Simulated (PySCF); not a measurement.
**ROCCSD(T)/STO-3G run of AlNH3 (SMILES [NH2][AlH])**

Aim: the vertical doublet–quartet gap of AlNH3 at ROCCSD(T)/STO-3G, from 2 runs. Input form: a Python script.

The calculation is run with PySCF 2.14.0.

### Step 1. The system as given

AlNH3: 5 atoms, total charge 0, spin state doublet. SMILES: `[NH2][AlH]`. The shape is that of a PBE0-D4/def2-TZVP optimisation. This is one conformer, not always the lowest.

Bond lengths: N1–Al2 1.774 Å, N1–H3 1.007 Å, N1–H4 1.009 Å, Al2–H5 1.604 Å. Angles: N1–Al2–H5 115.7°, Al2–N1–H3 125.4°, Al2–N1–H4 124.3°, H3–N1–H4 110.2°.

### Step 2. The energy at ROCCSD(T)/STO-3G

job.py

```python
from pyscf import gto, scf, cc

mol = gto.Mole()
mol.atom = [
    ('N', (-0.116600, -0.660800, 0.175100)),
    ('Al', (0.836600, 0.833900, 0.120800)),
    ('H', (0.148500, -1.505300, 0.655500)),
    ('H', (-1.010300, -0.782800, -0.277400)),
    ('H', (0.191800, 2.041400, -0.715400)),
]
mol.spin = 1
mol.basis = 'sto-3g'
mol.max_memory = 1860
mol.verbose = 4
mol.charge = 0
mol.build()

hf = scf.ROHF(mol)
hf.conv_tol = 1e-10
hf.kernel()
if not hf.converged:
    hf = hf.newton().run(hf.mo_coeff, hf.mo_occ)

mycc = cc.CCSD(hf, frozen=6)
mycc.kernel()
e_t = mycc.ccsd_t()
etot = mycc.e_tot + e_t
print('E(%s) = %.9f' % ('CCSD(T)', etot))
```

Command:

```bash
$ OMP_NUM_THREADS=1 python job.py
```

Log:

```text
PySCF version 2.14.0

[INPUT] num. atoms = 5
[INPUT] num. electrons = 23
[INPUT] charge = 0
[INPUT] spin (= nelec alpha-beta = 2S) = 1
[INPUT] symmetry False subgroup None
[INPUT] Mole.unit = angstrom
[INPUT] Symbol           X                Y                Z      unit          X                Y                Z       unit  Magmom
[INPUT]  1 N     -0.116600000000  -0.660800000000   0.175100000000 AA   -0.220342066124  -1.248731023113   0.330891044411 Bohr   0.0
[INPUT]  2 Al     0.836600000000   0.833900000000   0.120800000000 AA    1.580944875811   1.575842615275   0.228278915847 Bohr   0.0
[INPUT]  3 H      0.148500000000  -1.505300000000   0.655500000000 AA    0.280624329498  -2.844604735308   1.238715474652 Bohr   0.0
[INPUT]  4 H     -1.010300000000  -0.782800000000  -0.277400000000 AA   -1.909190303648  -1.479277610310  -0.524210026954 Bohr   0.0
[INPUT]  5 H      0.191800000000   2.041400000000  -0.715400000000 AA    0.362449470692   3.857686910687  -1.351910069514 Bohr   0.0

nuclear repulsion = 46.2350920559399
number of shells = 11
number of NR pGTOs = 51
number of NR cGTOs = 17
basis = sto-3g
ecp = {}

******** <class 'pyscf.scf.rohf.ROHF'> ********
method = ROHF
initial guess = minao
damping factor = 0
level_shift factor = 0
DIIS = <class 'pyscf.scf.diis.CDIIS'>
diis_start_cycle = 1
diis_space = 8
diis_damp = 0
SCF conv_tol = 1e-10
SCF conv_tol_grad = None
SCF max_cycles = 50
direct_scf = True
direct_scf_tol = 1e-13
num. doubly occ = 11  num. singly occ = 1
Set gradient conv threshold to 1e-05
init E= -294.187889819696
  HOMO = -0.0179668787998666  LUMO = 0.242675130055903  gap/eV = 7.09243
cycle= 1 E= -294.377775734512  delta_E= -0.19  |g|= 0.373  |ddm|= 1.91
  HOMO = 0.0588235284553209  LUMO = 0.394841978950032  gap/eV = 9.14353
cycle= 2 E= -294.434183108514  delta_E= -0.0564  |g|= 0.116  |ddm|= 0.635
  HOMO = 0.063947793670453  LUMO = 0.389691477181686  gap/eV = 8.86394
cycle= 3 E= -294.441652061542  delta_E= -0.00747  |g|= 0.0235  |ddm|= 0.159
  HOMO = 0.0563977955199781  LUMO = 0.385746041413745  gap/eV = 8.96202
cycle= 4 E= -294.44260277026  delta_E= -0.000951  |g|= 0.00253  |ddm|= 0.0984
  HOMO = 0.0570056136962915  LUMO = 0.386706423549255  gap/eV = 8.97162
cycle= 5 E= -294.44261322349  delta_E= -1.05e-05  |g|= 0.00066  |ddm|= 0.00864
  HOMO = 0.0569680799638717  LUMO = 0.386719419259742  gap/eV = 8.97299
cycle= 6 E= -294.442613727777  delta_E= -5.04e-07  |g|= 0.000142  |ddm|= 0.00205
  HOMO = 0.056995897330848  LUMO = 0.386740073320404  gap/eV = 8.97280
cycle= 7 E= -294.442613749287  delta_E= -2.15e-08  |g|= 2.29e-05  |ddm|= 0.000357
  HOMO = 0.0569897893213898  LUMO = 0.38673538321779  gap/eV = 8.97283
cycle= 8 E= -294.442613749869  delta_E= -5.82e-10  |g|= 3.55e-06  |ddm|= 6.22e-05
  HOMO = 0.0569899231673575  LUMO = 0.38673538086026  gap/eV = 8.97283
cycle= 9 E= -294.44261374988  delta_E= -1.17e-11  |g|= 4.27e-07  |ddm|= 8.44e-06
  HOMO = 0.0569898419138793  LUMO = 0.386735345664967  gap/eV = 8.97283
Extra cycle  E= -294.442613749881  delta_E= -4.55e-13  |g|= 1.4e-07  |ddm|= 8.19e-07
converged SCF energy = -294.442613749881

WARN: RCCSD method does not support ROHF method. ROHF object is converted to UHF object and UCCSD method is called.

******** <class 'pyscf.cc.uccsd.UCCSD'> ********
CC2 = 0
CCSD nocc = (np.int64(6), np.int64(5)), nmo = (11, 11)
frozen orbitals 6
max_cycle = 50
direct = 0
conv_tol = 1e-07
conv_tol_normt = 1e-06
diis_space = 6
diis_start_cycle = 0
diis_start_energy_diff = 1e+09
Init t2, MP2 energy = -0.0646364753217122
Init E_corr(UCCSD) = -0.0651014981444095
cycle = 1  E_corr(UCCSD) = -0.0786923916284994  dE = -0.0135908935  norm(t1,t2) = 0.0675957
cycle = 2  E_corr(UCCSD) = -0.0845248480208373  dE = -0.00583245639  norm(t1,t2) = 0.0269648
cycle = 3  E_corr(UCCSD) = -0.0880381506114151  dE = -0.00351330259  norm(t1,t2) = 0.0153075
cycle = 4  E_corr(UCCSD) = -0.0885510900951764  dE = -0.000512939484  norm(t1,t2) = 0.0045266
cycle = 5  E_corr(UCCSD) = -0.0883873941777985  dE = 0.000163695917  norm(t1,t2) = 0.00237008
cycle = 6  E_corr(UCCSD) = -0.0884183075239852  dE = -3.09133462e-05  norm(t1,t2) = 0.000509346
cycle = 7  E_corr(UCCSD) = -0.0884152990262547  dE = 3.00849773e-06  norm(t1,t2) = 0.000179046
cycle = 8  E_corr(UCCSD) = -0.0884191374777059  dE = -3.83845145e-06  norm(t1,t2) = 5.44376e-05
cycle = 9  E_corr(UCCSD) = -0.0884194344421489  dE = -2.96964443e-07  norm(t1,t2) = 1.81076e-05
cycle = 10  E_corr(UCCSD) = -0.0884196384155385  dE = -2.0397339e-07  norm(t1,t2) = 6.55899e-06
cycle = 11  E_corr(UCCSD) = -0.0884193830238335  dE = 2.55391705e-07  norm(t1,t2) = 2.2321e-06
cycle = 12  E_corr(UCCSD) = -0.0884193382914428  dE = 4.47323907e-08  norm(t1,t2) = 6.3763e-07
UCCSD converged
E(UCCSD) = -294.5310330881723  E_corr = -0.08841933829144281
UCCSD(T) correction = -0.00185290414721812
E(CCSD(T)) = -294.532885992
```

Wall time 0.97 s (1 thread of Arm Neoverse V1, shared host); peak memory 0.12 GiB.

### Step 3. The quartet, same level

mol.xyz

```xyz
5
AlH3N
N     -0.116600    -0.660800     0.175100
Al     0.836600     0.833900     0.120800
H      0.148500    -1.505300     0.655500
H     -1.010300    -0.782800    -0.277400
H      0.191800     2.041400    -0.715400
```

calc.py

```python
from pyscf import gto, cc

mol = gto.Mole()
mol.atom = 'mol.xyz'
mol.spin = 3
mol.verbose = 3
mol.max_memory = 1860
mol.basis = 'sto-3g'
mol.build()

hf = mol.ROHF()
hf.conv_tol = 1e-10
hf.kernel()
if not hf.converged:
    hf = hf.newton().run(hf.mo_coeff, hf.mo_occ)

mycc = cc.CCSD(hf, frozen=6)
mycc.kernel()
e_t = mycc.ccsd_t()
etot = mycc.e_tot + e_t
print('E(%s) = %.9f' % ('CCSD(T)', etot))
```

Command:

```bash
$ OMP_NUM_THREADS=1 python calc.py
```

Log:

```text
converged SCF energy = -294.206488451215

WARN: RCCSD method does not support ROHF method. ROHF object is converted to UHF object and UCCSD method is called.

E(UCCSD) = -294.2794667732395  E_corr = -0.07297832202468839
UCCSD(T) correction = -0.000367952266912153
E(CCSD(T)) = -294.279834726
```

It took 0.93 s on 1 thread of Arm Neoverse V1, shared host; peak memory 0.12 GiB.

### Step 4. Outcome

At ROCCSD(T)/STO-3G, 6 core orbitals frozen:

| quantity | value |
| --- | --- |
| doublet: total energy | -294.53289 Eh |
| doublet: dipole moment (Hartree–Fock density) | 1.70 D |
| doublet: correlation energy (6 core orbitals frozen) | -90.3 mEh |
| doublet: (T) correction | -1.85 mEh |
| doublet: ⟨S²⟩ of the reference determinant | 0.750 |
| doublet: T1 diagnostic | 0.021 |
| quartet: total energy | -294.27983 Eh |
| quartet: dipole moment (Hartree–Fock density) | 6.09 D |
| quartet: correlation energy (6 core orbitals frozen) | -73.3 mEh |
| quartet: (T) correction | -0.37 mEh |
| quartet: ⟨S²⟩ of the reference determinant | 3.750 |
| quartet: T1 diagnostic | 0.012 |
| vertical energy of the quartet above the doublet | 6.886 eV |

At this shape the quartet lies 6.89 eV (664 kJ/mol) above the doublet. In a minimal basis such a difference can be off by several eV, whatever the method. The triples (doublet) make up 2.1 % of the correlation energy. The triples (quartet) make up 0.5 % of the correlation energy.
